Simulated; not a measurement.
System: 1T (CdI2-type) PdTe2. Method: rVV10 (PAW).

Settings: plane-wave cutoff 500 eV, scalar-relativistic PAW data made under PBE.

Computed at the level's own relaxed cell.

Question: Predict the volume per atom, equilibrium lattice constant a and lattice parameter c.

Answer: 
volume per atom: 26.12 Å³/atom
equilibrium lattice constant a: 4.137 Å
lattice parameter c: 5.288 Å

Note: the volume lies 8 % above that of the published cell.

Spin–orbit coupling is not included.

The computed numbers hold no vibrational or temperature effects.

Cost on a shared machine: about 4 core-minutes (a rough figure).
